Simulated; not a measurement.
Reaction: C4H2 (SMILES C#CC#C) → 2 C2H (SMILES [C]#C, doublet) (the C-C bond breaks)
Each species at its own B3LYP-D3(BJ)/def2-TZVP minimum.

Total energies in hartree. Radicals and triplets start from unrestricted determinants; spin-orbit coupling is neglected. Cores are frozen in correlated methods. No relativity. The restricted determinant of C4H2 (C#CC#C, singlet) is unstable towards broken spin symmetry in at least one set run. The UHF reference of C2H ([C]#C, doublet) is spin-contaminated (<S^2> up to 0.36 over the pure value in the sets run).

```csv
species,HF/cc-pVTZ,CCSD(T)/cc-pVTZ,HF/cc-pVQZ,CCSD(T)/cc-pVQZ,CCSD(T)/cc-pVDZ,CCSDT(Q)/cc-pVDZ
1: C4H2 (SMILES C(C#C)#C),-152.55140,-153.19580,-152.56078,-153.23787,-153.04748,-153.05037
"2: C2H (SMILES C#[C], doublet)",-76.17745,-76.46716,-76.18236,-76.48720,-76.39801,-76.40053
```

Question: Work out the bond dissociation energy (enthalpy at 298 K, B3LYP-D3(BJ) rigid-rotor harmonic-oscillator terms) in kcal/mol: take Hartree-Fock from cc-pVQZ, extrapolate the CCSD(T) correlation energy as X^-3 (X = 3, 4), and add CCSDT(Q) - CCSD(T) in cc-pVDZ. The further terms named in the bracket sum to -0.00639 hartree. 1 hartree = 627.51 kcal/mol.

Answer: 
Species 1: correlation (64·(-0.67709) - 27·(-0.64440))/37 = -0.70094; step -0.00289; E1 = -152.56078 + (-0.70094) + (-0.00289) = -153.26461
Species 2: correlation (64·(-0.30484) - 27·(-0.28971))/37 = -0.31588; step -0.00252; E2 = -76.18236 + (-0.31588) + (-0.00252) = -76.50076
-1·E1 +2·E2 -0.00639 = 0.25670 hartree = 161.1 kcal/mol.
